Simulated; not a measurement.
Computed with an electronic-structure code on PBE0-D4/def2-TZVP structures; ΔE is electronic, products minus reactants. CBS: MP2 limit from def2 TZ/QZ plus the TZ coupled-cluster correction, frozen cores. Functionals use def2-TZVPP. B3LYP here is the variant with VWN-RPA as its local correlation; programs differ in this. HSE06 is defined as in plane-wave codes. Each species was taken in one conformer, which may not be the lowest.

Consider the isomerisation: `CCC(=O)CC` → `C=COC(C)C`.

```json
{"level": "B97M-V", "ΔE (kcal/mol)": "21.7", "difference from CCSD(T)/CBS": "1.1"}
{"level": "r2SCANh-D4", "ΔE (kcal/mol)": "21.3", "difference from CCSD(T)/CBS": "0.7"}
{"level": "r2SCAN0-D4", "ΔE (kcal/mol)": "21.6", "difference from CCSD(T)/CBS": "1.0"}
{"level": "ωB97M-V", "ΔE (kcal/mol)": "21.3", "difference from CCSD(T)/CBS": "0.7"}
{"level": "revPBE", "ΔE (kcal/mol)": "22.6", "difference from CCSD(T)/CBS": "2.0"}
{"level": "BLYP", "ΔE (kcal/mol)": "20.5", "difference from CCSD(T)/CBS": "-0.1"}
{"level": "r2SCAN", "ΔE (kcal/mol)": "21.2", "difference from CCSD(T)/CBS": "0.6"}
{"level": "PBE0", "ΔE (kcal/mol)": "22.1", "difference from CCSD(T)/CBS": "1.5"}
{"level": "B3LYP", "ΔE (kcal/mol)": "21.0", "difference from CCSD(T)/CBS": "0.4"}
{"level": "HSE06", "ΔE (kcal/mol)": "22.0", "difference from CCSD(T)/CBS": "1.4"}
{"level": "BHLYP", "ΔE (kcal/mol)": "21.5", "difference from CCSD(T)/CBS": "0.9"}
{"level": "LC-ωPBE", "ΔE (kcal/mol)": "23.8", "difference from CCSD(T)/CBS": "3.2"}
{"level": "HF/def2-SVP", "ΔE (kcal/mol)": "24.9", "difference from CCSD(T)/CBS": "4.3"}
{"level": "MP2/def2-SVP", "ΔE (kcal/mol)": "25.5", "difference from CCSD(T)/CBS": "4.9"}
{"level": "CCSD/def2-SVP", "ΔE (kcal/mol)": "24.5", "difference from CCSD(T)/CBS": "3.9"}
{"level": "SCS-MP2/def2-QZVPP", "ΔE (kcal/mol)": "21.8", "difference from CCSD(T)/CBS": "1.2"}
{"level": "CCSD(T)/CBS", "ΔE (kcal/mol)": "20.6", "difference from CCSD(T)/CBS": "0"}
```

Largest T1 diagnostic among the species: 0.012.

At CCSD(T), def2-SVP lies +3.6 kcal/mol from the extrapolated value and def2-TZVPP +0.5 kcal/mol. From BLYP to BHLYP (50 % exact exchange), in def2-TZVPP and without D4, ΔE moves by +1.0 kcal/mol.

CCSD(T)/CBS has its own doubt, a few kJ/mol and more with outer-core shells, so smaller differences from it don't rank the levels.

Wall times of runs on species here (16 atoms): CCSD(T)/def2-SVP single point (2 runs), 1.5 to 1.9 s each; LC-wPBE/def2-TZVPP single point (2 runs), 2 to 2.7 s each; r2SCANh-D4/def2-TZVPP single point (2 runs), 2.1 to 3.1 s each; MP2/def2-QZVPP single point (2 runs), 3.9 to 5 s each; CCSD(T)/def2-TZVPP single point (2 runs), 6 to 9.5 s each; PBE0-D4/def2-TZVP vibrational analysis (2 runs), 2.1 to 2.5 min each. They ran on one NVIDIA H100 GPU, with 2 threads of AMD EPYC 7R13. The hosts and some GPUs were shared, so the times are rough. The program was a development build.
